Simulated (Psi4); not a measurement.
# C2H3 (SMILES [CH]=C): ROCISD/6-31G(d) (Cartesian functions)

What is the energy change on altering one bond length of C2H3 at ROCISD/6-31G* (Cartesian functions)? 

The results are computed with Psi4 1.11.

2 further runs of the same task are left out: 2 that didn't finish.

## 1. Starting point

The species is C2H3 (5 atoms), meant as a doublet with charge 0. As SMILES, `[CH]=C`. The shape is that of a GFN2-xTB (4 decimals) optimisation.

Bond lengths: C1–C2 1.288 Å, C1–H3 1.065 Å, C2–H4 1.094 Å, C2–H5 1.082 Å. Angles: C1–C2–H4 124.3°, C1–C2–H5 122.2°, C2–C1–H3 139.3°, H4–C2–H5 113.5°.

## 2. The energy at ROCISD/6-31G(d) (Cartesian functions)

c2h3.sdf reads:

```

     RDKit          3D

  5  4  0  0  0  0  0  0  0  0999 V2000
    0.4885   -0.4264    0.5659 C   0  0  0  0  0  2  0  0  0  0  0  0
   -0.1358    0.3768   -0.2238 C   0  0  0  0  0  3  0  0  0  0  0  0
    0.4888   -1.4568    0.8347 H   0  0  0  0  0  0  0  0  0  0  0  0
   -0.9415    0.0753   -0.9000 H   0  0  0  0  0  0  0  0  0  0  0  0
    0.0999    1.4311   -0.2770 H   0  0  0  0  0  0  0  0  0  0  0  0
  2  1  1  0
  3  1  1  0
  4  2  1  0
  5  2  1  0
M  RAD  2   1   3   2   2
M  END
$$$$
```

c2h3.py reads:

```python
import psi4
from rdkit import Chem

psi4.set_memory('1600 MB')
psi4.set_num_threads(1)
psi4.set_output_file('run.log', False)

rd = Chem.SDMolSupplier('c2h3.sdf', removeHs=False, sanitize=False)[0]
xyz = rd.GetConformer().GetPositions()
atoms = '\n'.join(f'{a.GetSymbol()} {x:.4f} {y:.4f} {z:.4f}' for a, (x, y, z) in zip(rd.GetAtoms(), xyz))
geom = psi4.geometry('0 2\n' + atoms + '\nsymmetry c1\nno_reorient\nno_com')

psi4.set_options({
    'basis': '6-31G*',
    'reference': 'rohf',
    'scf_type': 'pk',
    'freeze_core': True,
})

e_tot = psi4.energy('cisd', molecule=geom)
print('E =', round(e_tot, 9))
for k, v in sorted(psi4.core.scalar_variables().items()):
    print(f'{k:45s} {v:18.10f}')
```

Started as:

```sh
$ python c2h3.py
```

run.log:

```text
[...]
  Running in c1 symmetry.
[...]
  Nuclear repulsion =   28.739653538737787
[...]
  Multiplicity = 2
[...]
  Nalpha       = 8
  Nbeta        = 7
[...]
    Number of basis functions: 36
[...]
   @ROHF iter   1:   -77.32939255275532   -7.12700e-01   5.13176e-03 DIIS
[...]
   @ROHF iter  11:   -77.38027976802475   -3.14060e-12   5.99557e-09 DIIS
[...]
    Orbital Energies [Eh]
    ---------------------
    Doubly Occupied:
       1A    -11.241098     2A    -11.229937     3A     -1.027398
       4A     -0.765940     5A     -0.624357     6A     -0.574260
       7A     -0.386513
    Singly Occupied:
       8A     -0.120872
[...]
  @ROHF Final Energy:   -77.38027976802475
[...]
 Multipole Moments:
 ------------------------------------------------------------------------------------
     Multipole            Electronic (a.u.)      Nuclear  (a.u.)        Total (a.u.)
 ------------------------------------------------------------------------------------
 L = 1.  Multiply by 2.5417464519 to convert [e a0] to [Debye]
 Dipole X            :         -3.4814366            3.3323430           -0.1490936
 Dipole Y            :          0.3417376           -0.4686521           -0.1269145
 Dipole Z            :         -3.3382768            3.2319986           -0.1062782
 Magnitude           :                                                    0.2227807
[...]
Warning: iopen=0,opentype!=closed. Making iopen=1
[...]
   ==> Energetics <==
    SCF energy =          -77.380279768024735
    Total CI energy =     -77.621421933176165
[...]
```

The script printed:

```text
E = -77.621421933
CI CORRELATION ENERGY                              -0.2411421652
CI ROOT 0 CORRELATION ENERGY                       -0.2411421652
CI ROOT 0 TOTAL ENERGY                            -77.6214219332
CI TOTAL ENERGY                                   -77.6214219332
CISD CORRELATION ENERGY                            -0.2411421652
CISD TOTAL ENERGY                                 -77.6214219332
CURRENT CORRELATION ENERGY                         -0.2411421652
CURRENT ENERGY                                    -77.6214219332
CURRENT REFERENCE ENERGY                          -77.3802797680
DD SOLVATION ENERGY                                 0.0000000000
DETCI AVG DVEC NORM                                 0.0000638854
HF KINETIC ENERGY                                  77.3590964697
HF POTENTIAL ENERGY                              -154.7393762378
HF TOTAL ENERGY                                   -77.3802797680
HF VIRIAL RATIO                                     2.0002738307
MCSCF TOTAL ENERGY                                -77.6214219332
NUCLEAR REPULSION ENERGY                           28.7396535387
ONE-ELECTRON ENERGY                              -160.1318679502
PCM POLARIZATION ENERGY                             0.0000000000
PE ENERGY                                           0.0000000000
SCF ITERATION ENERGY                              -77.3802797680
SCF ITERATIONS                                     11.0000000000
SCF TOTAL ENERGY                                  -77.3802797680
TWO-ELECTRON ENERGY                                54.0119346435
```

Wall time 14 s (1 thread of Intel Xeon 6975P-C (Granite Rapids), shared host); peak memory 0.23 GiB.

## 3. The distorted shape, same level

c2h3.sdf reads:

```

     RDKit          3D

  5  4  0  0  0  0  0  0  0  0999 V2000
    0.5121   -0.3209    0.5606 C   0  0  0  0  0  2  0  0  0  0  0  0
   -0.1122    0.4822   -0.2291 C   0  0  0  0  0  3  0  0  0  0  0  0
    0.5123   -1.3513    0.8294 H   0  0  0  0  0  0  0  0  0  0  0  0
   -0.9179    0.1808   -0.9053 H   0  0  0  0  0  0  0  0  0  0  0  0
    0.0999    1.4311   -0.2770 H   0  0  0  0  0  0  0  0  0  0  0  0
  2  1  1  0
  3  1  1  0
  4  2  1  0
  5  2  1  0
M  RAD  2   1   3   2   2
M  END
$$$$
```

run.py reads:

```python
import numpy as np
from ase.calculators.psi4 import Psi4
from ase.io import read

mol = read('c2h3.sdf')
calc = Psi4(atoms=mol, method='cisd', basis='6-31G*', memory='1600MB', num_threads=1, charge=0, multiplicity=2, label='c2h3', reference='rohf')
calc.psi4.set_options({'scf_type': 'pk', 'freeze_core': True})
mol.calc = calc

print(f'energy: {mol.get_potential_energy():.6f} eV')
```

Started as:

```sh
$ python run.py
```

c2h3.dat:

```text
[...]
  Running in c1 symmetry.
[...]
  Nuclear repulsion =   29.157325231275191
[...]
  Multiplicity = 2
[...]
  Nalpha       = 8
  Nbeta        = 7
[...]
    Number of basis functions: 36
[...]
   @ROHF iter   1:   -77.31898702051824   -6.52922e-01   5.27484e-03 DIIS
[...]
   @ROHF iter  11:   -77.37084338419642   -2.20268e-12   5.21801e-09 DIIS
[...]
    Orbital Energies [Eh]
    ---------------------
    Doubly Occupied:
       1A    -11.240232     2A    -11.217684     3A     -1.033343
       4A     -0.779991     5A     -0.623806     6A     -0.593210
       7A     -0.385787
    Singly Occupied:
       8A     -0.120201
[...]
  @ROHF Final Energy:   -77.37084338419642
[...]
 Multipole Moments:
 ------------------------------------------------------------------------------------
     Multipole            Electronic (a.u.)      Nuclear  (a.u.)        Total (a.u.)
 ------------------------------------------------------------------------------------
 L = 1.  Multiply by 2.5417464519 to convert [e a0] to [Debye]
 Dipole X            :          0.6081586           -0.7539449           -0.1457864
 Dipole Y            :         -0.1277937            0.0155277           -0.1122660
 Dipole Z            :          0.6009144           -0.7078199           -0.1069054
 Magnitude           :                                                    0.2128053
[...]
Warning: iopen=0,opentype!=closed. Making iopen=1
[...]
   ==> Energetics <==
    SCF energy =          -77.370843384196419
    Total CI energy =     -77.610628338181527
[...]
```

On the terminal:

```text
energy: -2111.892767 eV
```

It took 13 s on 1 thread of Intel Xeon 6975P-C (Granite Rapids), shared host; peak memory 0.24 GiB.

## 4. What came out

Level: ROCISD/6-31G* (Cartesian functions), 2 core orbitals frozen.

| quantity | value |
| --- | --- |
| first shape: total energy | -77.62142 Eh |
| first shape: correlation energy (2 core orbitals frozen) | -241.1 mEh |
| distorted shape: total energy | -77.61063 Eh |
| distorted shape: correlation energy (2 core orbitals frozen) | -239.8 mEh |
| energy change with the C2–H5 bond shortened from 1.082 to 0.973 Å | 0.294 eV |

In words: With the C2–H5 bond shortened from 1.082 to 0.973 Å the energy rises by 0.29 eV (28.3 kJ/mol). The first shape isn't relaxed at this level, so the change isn't measured from a minimum.
